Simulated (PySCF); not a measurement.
**C2H7N (SMILES CNC): levels of theory compared**

Wanted: a comparison of 6 runs (HF/3-21G, BLYP/cc-pVDZ, M06-2X/cc-pVDZ, wB97M-V/cc-pVDZ, wB97X/cc-pVDZ, SCS-MP2/cc-pVDZ) of C2H7N. The job is set up through a Python script.

The calculation is run with PySCF 2.14.0.

1 further run of the same task is left out (set aside as unsound or not needed).

### 1 The structure to begin with

The species is C2H7N (10 atoms), meant as a singlet with charge 0. SMILES: `CNC`. Geometry: relaxed at PBE0-D4/def2-TZVP.

Bond lengths: C1–N2 1.445 Å, N2–C3 1.445 Å, C1–H4 1.092 Å, C1–H5 1.094 Å, C1–H6 1.104 Å, N2–H7 1.011 Å, C3–H8 1.094 Å, C3–H9 1.092 Å, C3–H10 1.104 Å. Some angles: C1–N2–C3 112.8°, C1–N2–H7 109.8°, C3–N2–H7 109.8°, N2–C1–H4 110.0°, N2–C1–H5 109.4°, N2–C1–H6 114.0°, N2–C3–H8 109.4°, N2–C3–H9 110.0°, N2–C3–H10 114.0°, H4–C1–H5 107.5°.

### 2 The energy at HF/3-21G (run 1)

job.py

```python
# CNC
from pyscf import gto, scf

molecule = gto.M(
    atom='''
C   -0.856700   0.407300  -0.748800
N   -0.459900  -0.174400   0.512500
C    0.945800  -0.503900   0.558500
H   -1.910600   0.690500  -0.714000
H   -0.740700  -0.334800  -1.544500
H   -0.268400   1.295100  -1.038900
H   -0.689100   0.456900   1.268600
H    1.158300  -1.294800  -0.167100
H    1.207400  -0.885700   1.547500
H    1.613700   0.343700   0.326200
''',
    verbose=3,
    max_memory=1860,
    basis='3-21g',
)

mf = scf.RHF(molecule)
mf.conv_tol = 1e-10
mf.kernel()
if not mf.converged:
    mf = mf.newton().run(mf.mo_coeff, mf.mo_occ)

etot = mf.e_tot
print('E = %.10f Eh' % etot)
```

Launch:

```sh
OMP_NUM_THREADS=1 python job.py
```

The program printed:

```text
converged SCF energy = -133.492947900502
E = -133.4929479005 Eh
```

It took 0.76 s on 1 thread of Arm Neoverse V1, shared host; peak memory 0.1 GiB.

### 3 The energy at BLYP/cc-pVDZ (run 2)

job.py

```python
# CNC
from pyscf import gto, dft

mol = gto.M(
    atom=[
    ('C', (-0.856700, 0.407300, -0.748800)),
    ('N', (-0.459900, -0.174400, 0.512500)),
    ('C', (0.945800, -0.503900, 0.558500)),
    ('H', (-1.910600, 0.690500, -0.714000)),
    ('H', (-0.740700, -0.334800, -1.544500)),
    ('H', (-0.268400, 1.295100, -1.038900)),
    ('H', (-0.689100, 0.456900, 1.268600)),
    ('H', (1.158300, -1.294800, -0.167100)),
    ('H', (1.207400, -0.885700, 1.547500)),
    ('H', (1.613700, 0.343700, 0.326200)),
],
    verbose=3,
    max_memory=1860,
    basis='cc-pvdz',
)

myscf = dft.RKS(mol)
myscf.xc = 'blyp'
myscf.conv_tol = 1e-10
myscf.grids.level = 5
myscf.kernel()
if not myscf.converged:
    myscf = myscf.newton().run(myscf.mo_coeff, myscf.mo_occ)

e_tot = myscf.e_tot
print(f'total energy: {e_tot:.8f} hartree')
```

Launch:

```sh
OMP_NUM_THREADS=1 python job.py
```

The program printed:

```text
converged SCF energy = -135.078815392649
total energy: -135.07881539 hartree
```

Wall time 14 s (1 thread of Arm Neoverse V1, shared host); peak memory 0.38 GiB.

Runs 3 to 4 aren't shown in full; the table further down has their settings and results.

### 4 A single-point energy at wB97X/cc-pVDZ (run 5)

job.py

```python
from pyscf import gto, dft

mol = gto.M(
    atom='''
C   -0.856700   0.407300  -0.748800
N   -0.459900  -0.174400   0.512500
C    0.945800  -0.503900   0.558500
H   -1.910600   0.690500  -0.714000
H   -0.740700  -0.334800  -1.544500
H   -0.268400   1.295100  -1.038900
H   -0.689100   0.456900   1.268600
H    1.158300  -1.294800  -0.167100
H    1.207400  -0.885700   1.547500
H    1.613700   0.343700   0.326200
''',
    basis='cc-pvdz',
    max_memory=1860,
    charge=0,
    verbose=3,
)

mf = dft.RKS(mol)
mf.xc = 'wb97x'
mf.grids.level = 5
mf.conv_tol = 1e-10
mf.kernel()
if not mf.converged:
    mf = mf.newton().run(mf.mo_coeff, mf.mo_occ)

e_tot = mf.e_tot
print('E(%s) = %.9f' % ('WB97X', e_tot))
```

Launch:

```sh
OMP_NUM_THREADS=1 python job.py
```

The program printed:

```text
converged SCF energy = -135.128001123296
E(WB97X) = -135.128001123
```

Run time: 20 s. Hardware: 1 thread of Arm Neoverse V1, shared host; peak memory 0.38 GiB.

### 5 The energy at SCS-MP2/cc-pVDZ (run 6)

run.py

```python
from pyscf import gto, scf, mp

system = gto.Mole()
system.atom = '''
C     -1.618928     0.769685    -1.415027
N     -0.869085    -0.329568     0.968485
C      1.787303    -0.952233     1.055412
H     -3.610511     1.304856    -1.349264
H     -1.399720    -0.632680    -2.918682
H     -0.507202     2.447384    -1.963236
H     -1.302210     0.863416     2.397307
H      2.188870    -2.446817    -0.315773
H      2.281655    -1.673730     2.924351
H      3.049451     0.649499     0.616429
'''
system.max_memory = 1860
system.verbose = 3
system.basis = 'cc-pvdz'
system.spin = 0
system.charge = 0
system.unit = 'bohr'
system.build()

myscf = scf.RHF(system)
myscf.conv_tol = 1e-10
myscf.kernel()
if not myscf.converged:
    myscf = myscf.newton().run(myscf.mo_coeff, myscf.mo_occ)

pt = mp.MP2(myscf, frozen=3).run()
energy = myscf.e_tot + 1.2 * pt.e_corr_os + pt.e_corr_ss / 3
print('E = %.10f Eh' % energy)
```

Launch:

```sh
OMP_NUM_THREADS=1 python run.py
```

The program printed:

```text
converged SCF energy = -134.251363033712
E(RMP2) = -134.718421474266  E_corr = -0.467058440554555
E(SCS-RMP2) = -134.720044320499  E_corr = -0.468681286787317
E = -134.7200443205 Eh
```

Wall time 1.6 s (1 thread of Arm Neoverse V1, shared host); peak memory 0.17 GiB.

### 6 The series

```csv
run,level,integration grid,nlc grid,energy (Eh),dipole moment (D) of the reference,HOMO energy (eV),LUMO energy (eV),wall time
1,HF/3-21G,–,–,-133.492948,1.29,-9.59,7.16,0.76 s
2,BLYP/cc-pVDZ,5,–,-135.078815,0.76,-4.48,1.07,14 s
3,M06-2X/cc-pVDZ,5,–,-135.091625,0.89,-7.52,2.78,32 s
4,wB97M-V/cc-pVDZ,5,1,-135.078691,0.86,-8.49,3.69,85 s
5,wB97X/cc-pVDZ,5,–,-135.128001,0.89,-8.57,4.15,20 s
6,SCS-MP2/cc-pVDZ,–,–,-134.720044,0.99,-9.86,5.01,1.6 s
```

### 7 Summary of results

| quantity | value |
| --- | --- |
| run 6: total energy | -134.72004 Eh |
| run 6: dipole moment (Hartree–Fock density) | 0.99 D |
| run 6: HOMO energy (Hartree–Fock orbitals) | -9.86 eV |
| run 6: LUMO energy (Hartree–Fock orbitals) | 5.01 eV |
| run 6: HOMO–LUMO gap (Hartree–Fock orbitals) | 14.86 eV |
| run 6: correlation energy (3 core orbitals frozen) | -468.7 mEh |

**Reading.** Over runs 1, 2, 3, 4, 5 the dipole moment (its size) runs from 0.76 D (BLYP/cc-pVDZ) to 1.29 D (HF/3-21G). The two ends differ in method and basis. Over runs 1, 2, 3, 4, 5 the HOMO–LUMO gap runs from 5.55 eV (BLYP/cc-pVDZ) to 16.75 eV (HF/3-21G). Totals of different functionals can't be ranked against each other. All runs together took 2.6 min, the longest 85 s.
